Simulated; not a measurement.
# α-phase B: properties by level of theory

| level (code) | equilibrium lattice constant a (Å) | lattice parameter c (Å) |
|---|---|---|
| PBE | 4.899 | 12.546 |
| PBE-D4 | 4.861 | 12.463 |
| rVV10 | 4.908 | 12.533 |
| Hartree–Fock | 4.948 | 12.604 |

The program's density-functional and Hartree–Fock values are scalar-relativistic unless marked +SOC, with PAW data made under PBE.

The computed numbers hold no vibrational or temperature effects.

The program is a quantum-chemistry and plane-wave code.
